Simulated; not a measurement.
C2H6, triplet, at the geometry of the source list (a higher spin typed on purpose: for a closed-shell molecule this is an excited state); WB97X-V/6-31G run with an electronic-structure code.

Here is a job for the program.
Input:
```yaml
crystal:
  periodic: [false, false, false]
  atoms:
    - {symbol: C, position_ang: [-0.75270000, 0.10480000, -0.01340000]}
    - {symbol: C, position_ang: [0.75270000, -0.10480000, 0.01340000]}
    - {symbol: H, position_ang: [-1.21990000, -0.55900000, -0.73750000]}
    - {symbol: H, position_ang: [-0.99280000, 1.13000000, -0.28650000]}
    - {symbol: H, position_ang: [-1.18600000, -0.09780000, 0.96360000]}
    - {symbol: H, position_ang: [0.99280000, -1.13000000, 0.28650000]}
    - {symbol: H, position_ang: [1.21990000, 0.55900000, 0.73750000]}
    - {symbol: H, position_ang: [1.18600000, 0.09780000, -0.96360000]}
basis:
  gaussian:
    orbitals: 6-31G
hamiltonian:
  xc: {name: wB97X-V}
magnetization: {spin_polarized: true, initial_magnetization: 2}
```

### Question
What does the program print? Leave out banner, timings and long lists.

### Answer

```
Functional definition: wB97X-V
446 factors; integrals over basis functions are off by at most 1.9e-4 eV
156 factors; integrals over basis functions are off by at most 2.8e-6 eV
mean field evaluation 1: about -2158.3683 eV, gradient 1.3e1 eV
mean field evaluation 2: about -2159.0637 eV, gradient 7.0e0 eV
mean field evaluation 4: about -2159.3213 eV, gradient 2.2e-1 eV
mean field evaluation 8: about -2159.4776 eV, gradient 6.7e-2 eV
mean field evaluation 16: about -2159.4589 eV, gradient 1.3e0 eV
mean field evaluation 32: about -2159.4956 eV, gradient 3.0e-1 eV
mean field evaluation 64: about -2159.4843 eV, gradient 1.3e-4 eV
mean field evaluation 96: about -2159.5248 eV, gradient 2.3e-1 eV
mean field evaluation 128: about -2159.4261 eV, gradient 6.8e-1 eV
mean field -2159.53003411 eV, -79.3612649714 hartree, gradient 4.1e-6 eV, S^2 2.003182; 14 other end points of the search recorded, 0 dependent functions left out
reference -2159.53003449 eV, -79.3612649856 hartree; 10, 8 occupied and 20, 22 virtual orbitals, 446 factors
Total energy: -2159.53003449 eV, -79.3612649856 hartree
```
